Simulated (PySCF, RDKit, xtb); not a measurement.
# Solving CH4LiSi, step by step, part 2 of 3

Only the formula CH4LiSi is given (odd number of electrons). Aim: find the structure of lowest free energy at 298.15 K, then its properties.

xtb, the unnamed code and PySCF; isolated molecules. Earlier steps stand in the parts before.

## (5) Refinement at PBE0-D3(BJ)/def2-SVP

3 candidates are relaxed at PBE0-D3(BJ)/def2-SVP (chosen among the lowest in one piece); 1 did not finish. The first, c782b:

File input.py:

```python
# [Li][SiH]C
from pyscf import gto, dft
from pyscf.geomopt.geometric_solver import kernel as optimise

mol = gto.M(
    atom=[
    ('C', (-1.411417, 0.048564, -0.189336)),
    ('Li', (-3.271866, -2.224608, 1.422041)),
    ('Si', (-1.188919, -0.970169, 1.426395)),
    ('H', (-0.326069, -0.035928, 2.197127)),
    ('H', (-0.465645, 0.249954, -0.686544)),
    ('H', (-2.045389, -0.487311, -0.901678)),
    ('H', (-1.884017, 1.011569, 0.006148)),
],
    verbose=3,
    max_memory=3720,
    basis='def2-svp',
    spin=1,
    charge=0,
)

mf = dft.UKS(mol, xc='pbe0')
mf = mf.density_fit(auxbasis='def2-universal-jkfit')
mf.disp = 'd3bj'
mf.grids.level = 3
mf.conv_tol = 1e-09
mf.max_cycle = 100
converged, mol_eq = optimise(mf, maxsteps=120, convergence_set='GAU')
print('converged:', converged)
print(mol_eq.tostring())

mf.reset(mol_eq)
mol = mol_eq
mf.kernel()
if not mf.converged:
    mf = mf.newton().run(mf.mo_coeff, mf.mo_occ)
energy = mf.e_tot
print('E = %.10f Eh' % energy)
```

Launch:

```sh
$ OMP_NUM_THREADS=2 python input.py
```

The program printed:

```text
<dir> SyntaxWarning: invalid escape sequence '\W'
  S = {(paw_set(r)[0], bool(re.search(r"spin_orbit\W+true|paw_fr", str((r.get("files") or {}).get("input") or "")) or re.search("(?i)spin.orbit\W+(value\W+)?(true|yes)|value\W+spin-orbit", json.dumps(r.get("inputs"), default=str)))) for r in records}

#|     Arguments passed to driver run_optimizer():      |#
convergence_set           GAU
maxiter                   120
----------------------------------------------------------
Custom engine selected.
Bonds will be generated from interatomic distances less than 1.20 times sum of covalent radii
21 internal coordinates being used (instead of 21 Cartesians)
Internal coordinate system (atoms numbered from 1):
Distance 1-3
Distance 1-5
Distance 1-6
Distance 1-7
Distance 2-3
Distance 3-4
Angle 3-1-5
Angle 3-1-6
Angle 3-1-7
Angle 5-1-6
Angle 5-1-7
Angle 6-1-7
Angle 1-3-4
Angle 2-3-4
Out-of-Plane 3-1-2-4
Dihedral 5-1-3-2
Dihedral 5-1-3-4
Dihedral 6-1-3-2
Dihedral 6-1-3-4
Dihedral 7-1-3-2
Dihedral 7-1-3-4
Translation-X 1-7
Translation-Y 1-7
Translation-Z 1-7
Rotation-A 1-7
Rotation-B 1-7
Rotation-C 1-7
> ===== Optimization Info: ====
> Job type: Energy minimization
> Maximum number of optimization cycles: 120
> Initial / maximum trust radius (Angstrom): 0.100 / 0.300
> Convergence Criteria:
> Will converge when all 5 criteria are reached:
>  |Delta-E| < 1.00e-06
>  RMS-Grad  < 3.00e-04
>  Max-Grad  < 4.50e-04
>  RMS-Disp  < 1.20e-03
>  Max-Disp  < 1.80e-03
> === End Optimization Info ===

Geometry optimization cycle 1
Cartesian coordinates (Angstrom)
 Atom        New coordinates             dX        dY        dZ
   C  -1.411417   0.048564  -0.189336    0.000000  0.000000  0.000000
  Li  -3.271866  -2.224608   1.422041    0.000000  0.000000  0.000000
  Si  -1.188919  -0.970169   1.426395    0.000000  0.000000  0.000000
   H  -0.326069  -0.035928   2.197127    0.000000  0.000000  0.000000
   H  -0.465645   0.249954  -0.686544    0.000000 -0.000000  0.000000
   H  -2.045389  -0.487311  -0.901678    0.000000  0.000000  0.000000
   H  -1.884017   1.011569   0.006148    0.000000  0.000000  0.000000

WARN: Mole.unit (angstrom) is changed to Bohr

WARN: HOMO -0.151877210726653 >= LUMO -0.151877210726653

converged SCF energy = -337.155155255255  <S^2> = 0.75764603  2S+1 = 2.0076315
--------------- DFUKS_Scanner gradients ---------------
         x                y                z
0 C     0.0019083513     0.0053997404    -0.0018574598
1 Li    -0.0043287949    -0.0002891473    -0.0039755242
2 Si     0.0103078666     0.0045968048     0.0063180840
3 H    -0.0047781891    -0.0023482243    -0.0087581152
4 H    -0.0097737610    -0.0018469669     0.0049260455
5 H     0.0031681078     0.0021647894     0.0055100998
6 H     0.0035593406    -0.0077522493    -0.0021500415
----------------------------------------------
cycle 1: E = -337.155155255  dE = -337.155  norm(grad) = 0.0242673
Step    0 : Gradient = 9.172e-03/1.293e-02 (rms/max) Energy = -337.1551552553
Hessian Eigenvalues: 2.30000e-02 2.59122e-02 5.00000e-02 ... 3.43712e-01 3.47680e-01 3.51245e-01

Geometry optimization cycle 2
Cartesian coordinates (Angstrom)
 Atom        New coordinates             dX        dY        dZ
   C  -1.397447   0.079942  -0.218600    0.013970  0.031378 -0.029264
  Li  -3.265413  -2.335106   1.581429    0.006453 -0.110498  0.159388
  Si  -1.265835  -0.971663   1.391977   -0.076916 -0.001494 -0.034418
   H  -0.373113  -0.076146   2.188762   -0.047044 -0.040218 -0.008365
   H  -0.421439   0.256555  -0.681392    0.044206  0.006601  0.005152
   H  -2.025471  -0.421828  -0.966684    0.019918  0.065483 -0.065006
   H  -1.845058   1.060859  -0.021434    0.038959  0.049290 -0.027582
converged SCF energy = -337.158026522173  <S^2> = 0.75710679  2S+1 = 2.0070942
--------------- DFUKS_Scanner gradients ---------------
         x                y                z
0 C     0.0021593336     0.0050590086     0.0002050102
1 Li    -0.0039597176    -0.0008687079    -0.0028032632
2 Si     0.0075087736     0.0003556218     0.0074443782
3 H    -0.0033430111    -0.0002808174    -0.0079540061
4 H    -0.0056211161    -0.0007739999     0.0017631961
5 H     0.0015422067     0.0007545057     0.0028814595
6 H     0.0016963835    -0.0042671229    -0.0016489348
----------------------------------------------
cycle 2: E = -337.158026522  dE = -0.00287127  norm(grad) = 0.0176465
Step    1 : Displace = 9.735e-02/1.941e-01 (rms/max) Trust = 1.000e-01 (=) Grad = 6.670e-03/1.058e-02 (rms/max) E (change) = -337.1580265222 (-2.871e-03) Quality = 0.853
Hessian Eigenvalues: 2.30001e-02 3.51187e-02 4.99971e-02 ... 3.38318e-01 3.44879e-01 3.49635e-01

Geometry optimization cycle 3
Cartesian coordinates (Angstrom)
 Atom        New coordinates             dX        dY        dZ
   C  -1.389519   0.103166  -0.262084    0.007929  0.023224 -0.043484
  Li  -3.213559  -2.403303   1.774520    0.051853 -0.068197  0.193091
  Si  -1.337389  -0.988750   1.329940   -0.071554 -0.017086 -0.062037
   H  -0.451242  -0.136457   2.225718   -0.078129 -0.060310  0.036956
   H  -0.372716   0.262957  -0.676701    0.048722  0.006402  0.004691
   H  -2.007334  -0.349682  -1.060104    0.018137  0.072146 -0.093420
   H  -1.813996   1.102292  -0.036948    0.031062  0.041433 -0.015514
converged SCF energy = -337.160723919741  <S^2> = 0.7568242  2S+1 = 2.0068126
--------------- DFUKS_Scanner gradients ---------------
         x                y                z
0 C    -0.0013611307    -0.0007443025     0.0024333096
[... 21 lines left out ...]
converged SCF energy = -337.161825897964  <S^2> = 0.75640139  2S+1 = 2.0063912
[... 24 lines left out ...]
converged SCF energy = -337.16199244963  <S^2> = 0.75622338  2S+1 = 2.0062137
[... 24 lines left out ...]
converged SCF energy = -337.162045945544  <S^2> = 0.75608671  2S+1 = 2.0060775
[... 24 lines left out ...]
converged SCF energy = -337.16210971216  <S^2> = 0.75586286  2S+1 = 2.0058543
[... 24 lines left out ...]
converged SCF energy = -337.162178714091  <S^2> = 0.75557313  2S+1 = 2.0055654
[... 24 lines left out ...]
converged SCF energy = -337.16223561046  <S^2> = 0.75531  2S+1 = 2.005303
[... 24 lines left out ...]
converged SCF energy = -337.1622674773  <S^2> = 0.75516807  2S+1 = 2.0051614
[... 24 lines left out ...]
converged SCF energy = -337.162283896971  <S^2> = 0.75511462  2S+1 = 2.0051081
[... 24 lines left out ...]
converged SCF energy = -337.162296037872  <S^2> = 0.75508633  2S+1 = 2.0050799
[... 24 lines left out ...]
converged SCF energy = -337.162312832967  <S^2> = 0.75505295  2S+1 = 2.0050466
[... 24 lines left out ...]
converged SCF energy = -337.162335596065  <S^2> = 0.75502252  2S+1 = 2.0050162
[... 24 lines left out ...]
converged SCF energy = -337.162352556807  <S^2> = 0.75502683  2S+1 = 2.0050205
[... 24 lines left out ...]
converged SCF energy = -337.162359138436  <S^2> = 0.75503374  2S+1 = 2.0050274
[... 24 lines left out ...]
converged SCF energy = -337.162361012248  <S^2> = 0.75503272  2S+1 = 2.0050264
[... 24 lines left out ...]
converged SCF energy = -337.162361836915  <S^2> = 0.75502988  2S+1 = 2.0050236
[... 8 lines left out ...]
6 H    -0.0000099104     0.0000009464    -0.0000224578
----------------------------------------------
cycle 18: E = -337.162361837  dE = -8.24667e-07  norm(grad) = 0.000147204
Step   17 : Displace = 2.700e-03/3.890e-03 (rms/max) Trust = 3.000e-01 (=) Grad = 5.564e-05/1.212e-04 (rms/max) E (change) = -337.1623618369 (-8.247e-07) Quality = 2.086
Hessian Eigenvalues: 5.92307e-04 3.56729e-03 1.67105e-02 ... 3.44640e-01 3.48929e-01 3.56288e-01

Geometry optimization cycle 19
Cartesian coordinates (Angstrom)
 Atom        New coordinates             dX        dY        dZ
   C  -1.384468   0.189365  -0.333694   -0.002278 -0.000067  0.000069
  Li  -2.988439  -2.630100   1.839219   -0.008175  0.004233 -0.003295
  Si  -1.566816  -0.820321   1.284871   -0.001104 -0.001108 -0.000439
   H  -0.531827  -0.199278   2.203880   -0.004068  0.001858  0.000911
   H  -0.364254   0.100423  -0.743116   -0.001992  0.001756  0.000254
   H  -2.089739  -0.155212  -1.105750   -0.001447 -0.000805 -0.000407
   H  -1.574015   1.261106  -0.155713   -0.004041 -0.000401  0.000421
converged SCF energy = -337.162362421117  <S^2> = 0.75502727  2S+1 = 2.005021
--------------- DFUKS_Scanner gradients ---------------
         x                y                z
0 C     0.0000537630     0.0000305538     0.0001016883
1 Li     0.0000245314     0.0000134550    -0.0000091143
2 Si    -0.0000162025    -0.0000641390    -0.0000087649
3 H     0.0000307997     0.0000147470     0.0000121152
4 H     0.0000219294    -0.0000136317    -0.0000430904
5 H    -0.0000263983    -0.0000322299    -0.0000059248
6 H    -0.0000141854     0.0000196093    -0.0000214431
----------------------------------------------
cycle 19: E = -337.162362421  dE = -5.84202e-07  norm(grad) = 0.000161667
Step   18 : Displace = 2.575e-03/3.873e-03 (rms/max) Trust = 3.000e-01 (=) Grad = 6.110e-05/1.190e-04 (rms/max) E (change) = -337.1623624211 (-5.842e-07) Quality = 1.240
Hessian Eigenvalues: 6.04090e-04 2.68985e-03 1.20014e-02 ... 3.44426e-01 3.49021e-01 3.59381e-01

Geometry optimization cycle 20
Cartesian coordinates (Angstrom)
 Atom        New coordinates             dX        dY        dZ
   C  -1.387182   0.190023  -0.334513   -0.002714  0.000658 -0.000820
  Li  -2.996676  -2.626541   1.836489   -0.008238  0.003559 -0.002729
  Si  -1.570045  -0.820566   1.283451   -0.003229 -0.000245 -0.001420
   H  -0.538303  -0.196638   2.204135   -0.006476  0.002640  0.000255
   H  -0.366616   0.101391  -0.743233   -0.002362  0.000968 -0.000118
   H  -2.091921  -0.153674  -1.107428   -0.002182  0.001539 -0.001679
   H  -1.576544   1.261664  -0.155558   -0.002529  0.000559  0.000156
converged SCF energy = -337.162362554371  <S^2> = 0.75502579  2S+1 = 2.0050195
--------------- DFUKS_Scanner gradients ---------------
         x                y                z
0 C     0.0000013524    -0.0000107865     0.0000867121
1 Li     0.0000269928     0.0000313866    -0.0000217672
2 Si    -0.0000024895    -0.0001029956     0.0000101999
3 H     0.0000288103     0.0000406947     0.0000029151
4 H     0.0000451721    -0.0000143620    -0.0000361280
5 H    -0.0000239047    -0.0000166085    -0.0000127029
6 H    -0.0000047119     0.0000374399    -0.0000045719
----------------------------------------------
cycle 20: E = -337.162362554  dE = -1.33255e-07  norm(grad) = 0.00017042
Step   19 : Displace = 1.533e-03/2.797e-03 (rms/max) Trust = 3.000e-01 (=) Grad = 6.441e-05/1.035e-04 (rms/max) E (change) = -337.1623625544 (-1.333e-07) Quality = 0.340
Hessian Eigenvalues: 6.34335e-04 1.92324e-03 8.03132e-03 ... 3.44195e-01 3.48964e-01 3.56431e-01

Geometry optimization cycle 21
Cartesian coordinates (Angstrom)
 Atom        New coordinates             dX        dY        dZ
   C  -1.392810   0.192228  -0.336846   -0.005628  0.002206 -0.002333
  Li  -3.011001  -2.620896   1.830041   -0.014324  0.005645 -0.006448
  Si  -1.578968  -0.818439   1.280717   -0.008923  0.002127 -0.002734
   H  -0.551058  -0.192120   2.203969   -0.012755  0.004518 -0.000166
   H  -0.371715   0.101819  -0.743883   -0.005099  0.000428 -0.000650
   H  -2.097070  -0.149012  -1.111203   -0.005149  0.004662 -0.003775
   H  -1.579729   1.264130  -0.156869   -0.003185  0.002465 -0.001311
converged SCF energy = -337.162362167931  <S^2> = 0.75502462  2S+1 = 2.0050183
--------------- DFUKS_Scanner gradients ---------------
         x                y                z
0 C    -0.0000868196    -0.0000728066     0.0000180030
1 Li     0.0000354563     0.0000564266    -0.0000398639
2 Si     0.0000338337    -0.0001228780     0.0000468522
3 H     0.0000176933     0.0000602855    -0.0000084625
4 H     0.0000533847    -0.0000130236    -0.0000037324
5 H    -0.0000048321     0.0000171440    -0.0000153373
6 H     0.0000181184     0.0000362700     0.0000271148
----------------------------------------------
cycle 21: E = -337.162362168  dE = 3.86441e-07  norm(grad) = 0.00021821
Step   20 : Displace = 1.700e-03/2.747e-03 (rms/max) Trust = 3.000e-01 (=) Grad = 8.248e-05/1.358e-04 (rms/max) E (change) = -337.1623621679 (+3.864e-07) Quality = -0.569
Hessian Eigenvalues: 6.33352e-04 1.06717e-03 6.07929e-03 ... 3.44463e-01 3.48537e-01 3.51770e-01

Geometry optimization cycle 22
Cartesian coordinates (Angstrom)
 Atom        New coordinates             dX        dY        dZ
   C  -1.399104   0.195274  -0.339865   -0.006293  0.003046 -0.003019
  Li  -3.026646  -2.615208   1.823919   -0.015645  0.005688 -0.006121
  Si  -1.590744  -0.814989   1.277328   -0.011776  0.003450 -0.003389
   H  -0.564935  -0.188986   2.203040   -0.013877  0.003134 -0.000929
   H  -0.377034   0.102873  -0.743948   -0.005319  0.001054 -0.000065
   H  -2.102008  -0.143825  -1.116298   -0.004938  0.005187 -0.005095
   H  -1.583831   1.267477  -0.159500   -0.004102  0.003347 -0.002631
converged SCF energy = -337.162361830024  <S^2> = 0.75502423  2S+1 = 2.0050179
--------------- DFUKS_Scanner gradients ---------------
         x                y                z
0 C    -0.0001474176    -0.0001100395    -0.0000603479
1 Li     0.0000337025     0.0000551527    -0.0000387963
2 Si     0.0000671917    -0.0001056118     0.0000681488
3 H     0.0000052112     0.0000598920    -0.0000195295
4 H     0.0000495629    -0.0000082966     0.0000307099
5 H     0.0000178385     0.0000435570    -0.0000094520
6 H     0.0000374192     0.0000245678     0.0000536392
----------------------------------------------
cycle 22: E = -337.16236183  dE = 3.37906e-07  norm(grad) = 0.000279514
Step   21 : Displace = 8.397e-04/1.154e-03 (rms/max) Trust = 8.501e-04 (-) Grad = 1.056e-04/1.936e-04 (rms/max) E (change) = -337.1623618300 (+3.379e-07) Quality = -0.314
Hessian Eigenvalues: 6.33352e-04 1.06717e-03 6.07929e-03 ... 3.44463e-01 3.48537e-01 3.51770e-01
Converged! =D

converged: True
C          -1.39910369        0.19527387       -0.33986489
Li         -3.02664577       -2.61520795        1.82391933
Si         -1.59074387       -0.81498915        1.27732796
H          -0.56493518       -0.18898571        2.20304008
H          -0.37703357        0.10287320       -0.74394825
H          -2.10200824       -0.14382499       -1.11629795
H          -1.58383073        1.26747656       -0.15950011

WARN: HOMO -0.149291833185917 >= LUMO -0.149291833185917

converged SCF energy = -337.162361830022  <S^2> = 0.75502424  2S+1 = 2.0050179
E = -337.1623618300 Eh
```

Run time: 71 s. Hardware: 2 threads of Intel Xeon Platinum 8488C (Sapphire Rapids), shared host; peak memory 0.64 GiB.

Energy change by step (eV): 0.0000, -0.0781, -0.1515, -0.1815, -0.1860, -0.1875, -0.1892, -0.1911, -0.1927, -0.1935, -0.1940, -0.1943, -0.1948, -0.1954, -0.1958, -0.1960, -0.1961, -0.1961, -0.1961, -0.1961, -0.1961, -0.1961.

After the run. Bond lengths: C1–Si3 1.916 Å, Li2–Si3 2.367 Å, Si3–H4 1.517 Å, C1–H5 1.103 Å, C1–H6 1.101 Å, C1–H7 1.103 Å. Angles: C1–Si3–Li2 131.0°, C1–Si3–H4 103.3°, Li2–Si3–H4 125.7°, Si3–C1–H5 111.0°, Si3–C1–H6 111.7°, Si3–C1–H7 111.0°, H5–C1–H6 107.9°, H5–C1–H7 107.3°, H6–C1–H7 107.9°.

## (6) The relaxed candidates

```csv
label,spin,r2SCAN-D4/def2-SVP (kcal/mol),"PBE0-D3(BJ)/def2-SVP, relaxed (kcal/mol)",time
c782b,doublet,0.0,0.0,71 s
c192b,doublet,8.1,10.8,49 s
```

c782b: Bond lengths: C1–Si3 1.916 Å, Li2–Si3 2.367 Å, Si3–H4 1.517 Å, C1–H5 1.103 Å, C1–H6 1.101 Å, C1–H7 1.103 Å. Angles: C1–Si3–Li2 131.0°, C1–Si3–H4 103.3°, Li2–Si3–H4 125.7°, Si3–C1–H5 111.0°, Si3–C1–H6 111.7°, Si3–C1–H7 111.0°, H5–C1–H6 107.9°, H5–C1–H7 107.3°, H6–C1–H7 107.9°.

c192b: Bond lengths: C1–Li2 2.076 Å, C1–Si3 1.804 Å, Li2–Si3 2.512 Å, Si3–H4 1.499 Å, Si3–H5 1.499 Å, C1–H6 1.100 Å, C1–H7 1.099 Å. Some angles: C1–Li2–Si3 45.1°, Li2–C1–Si3 80.4°, C1–Si3–Li2 54.6°, Li2–C1–H6 108.7°, Li2–C1–H7 109.0°, Si3–C1–H6 119.1°, Si3–C1–H7 119.2°, C1–Si3–H4 117.6°, C1–Si3–H5 117.5°, Li2–Si3–H4 122.4°.

## (7) Harmonic analysis of the finalists

The lowest few go on as finalists. In this search the thermal terms come from GFN2-xTB at its own nearest minimum. The first, c782b:

File start.xyz:

```xyz
7
c782b
C     -1.399104     0.195274    -0.339865
Li    -3.026646    -2.615208     1.823919
Si    -1.590744    -0.814989     1.277328
H     -0.564935    -0.188986     2.203040
H     -0.377034     0.102873    -0.743948
H     -2.102008    -0.143825    -1.116298
H     -1.583831     1.267477    -0.159500
```

Launch:

```sh
$ xtb start.xyz --gfn 2 --ohess tight --uhf 1
```

The program printed, shortened:

```text
[...]
         ::                     SUMMARY                     ::
         :::::::::::::::::::::::::::::::::::::::::::::::::::::
         :: total energy              -6.087692134038 Eh    ::
         :: gradient norm              0.000282976085 Eh/a0 ::
         :: HOMO-LUMO gap              0.932188652040 eV    ::
         ::.................................................::
         :: SCC energy                -6.163084174468 Eh    ::
         :: -> isotropic ES            0.017849727174 Eh    ::
         :: -> anisotropic ES          0.002671676933 Eh    ::
         :: -> anisotropic XC         -0.004628758118 Eh    ::
         :: -> dispersion             -0.003160184564 Eh    ::
         :: repulsion energy           0.075392040431 Eh    ::
         :: add. restraining           0.000000000000 Eh    ::
         :: total charge              -0.000000000000 e     ::
         :::::::::::::::::::::::::::::::::::::::::::::::::::::
[...]
          | TOTAL ENERGY               -6.087692134038 Eh   |
          | TOTAL ENTHALPY             -6.037532929764 Eh   |
          | TOTAL FREE ENERGY          -6.071607846915 Eh   |
          | GRADIENT NORM               0.000282983360 Eh/α |
[...]
```

## (8) Thermal terms of the finalists

As xtb prints them, at 298.15 K, with its own treatment of low modes:

```
label               SMILES     spin  lowest mode (cm⁻¹)  zero-point (kcal/mol)  G − E (kcal/mol)
c782b           [Li][SiH]C  doublet                  64                   27.5              10.1
c192b  [Li]1[CH2][SiH2]1 ‡  doublet                 41i                   23.6               7.1
```

‡ marks the bonded skeleton alone, with all bonds drawn single: no Lewis structure was assigned that passes a check against the bond lengths.

c192b keeps an imaginary mode, a small one that points to a nearly free motion; the harmonic terms are rough for it.

## (9) Energies at the top level

Single points at CCSD(T)/def2-SVP + MP2/def2-TZVPP - MP2/def2-SVP on the refined geometries decide the order.

c782b, CCSD(T)/def2-SVP:

File job.py:

```python
# [Li][SiH]C
from pyscf import gto, scf, cc

mol = gto.M(
    atom=[
    ('C', (-1.399104, 0.195274, -0.339865)),
    ('Li', (-3.026646, -2.615208, 1.823919)),
    ('Si', (-1.590744, -0.814989, 1.277328)),
    ('H', (-0.564935, -0.188986, 2.203040)),
    ('H', (-0.377034, 0.102873, -0.743948)),
    ('H', (-2.102008, -0.143825, -1.116298)),
    ('H', (-1.583831, 1.267477, -0.159500)),
],
    max_memory=3720,
    charge=0,
    verbose=3,
    spin=1,
    basis='def2-svp',
)

hf = scf.UHF(mol)
hf.conv_tol = 1e-09
hf.max_cycle = 100
hf.kernel()
if not hf.converged:
    hf = hf.newton().run(hf.mo_coeff, hf.mo_occ)
for _ in range(3):
    mo, _, stable, _ = hf.stability(return_status=True)
    if stable:
        break
    hf.kernel(hf.make_rdm1(mo, hf.mo_occ))

mycc = cc.CCSD(hf, frozen=6)
mycc.kernel()
e_t = mycc.ccsd_t()
e_tot = mycc.e_tot + e_t
print('E = %.10f Eh' % e_tot)
```

Launch:

```sh
$ OMP_NUM_THREADS=2 python job.py
```

The program printed:

```text
<dir> SyntaxWarning: invalid escape sequence '\W'
  S = {(paw_set(r)[0], bool(re.search(r"spin_orbit\W+true|paw_fr", str((r.get("files") or {}).get("input") or "")) or re.search("(?i)spin.orbit\W+(value\W+)?(true|yes)|value\W+spin-orbit", json.dumps(r.get("inputs"), default=str)))) for r in records}

WARN: HOMO -0.0787765550607968 >= LUMO -0.0787765550607968

converged SCF energy = -336.411125456305  <S^2> = 0.76434985  2S+1 = 2.0142987
<class 'pyscf.scf.uhf.UHF'> wavefunction is stable in the internal stability analysis
E(UCCSD) = -336.6875174770236  E_corr = -0.2763920207182168
UCCSD(T) correction = -0.00770061249695852
E = -336.6952180895 Eh
```

Run time: 8.1 s. Hardware: 2 threads of Intel Xeon Platinum 8488C (Sapphire Rapids), shared host; peak memory 0.51 GiB.

(Part 2 of 3 ends here.)
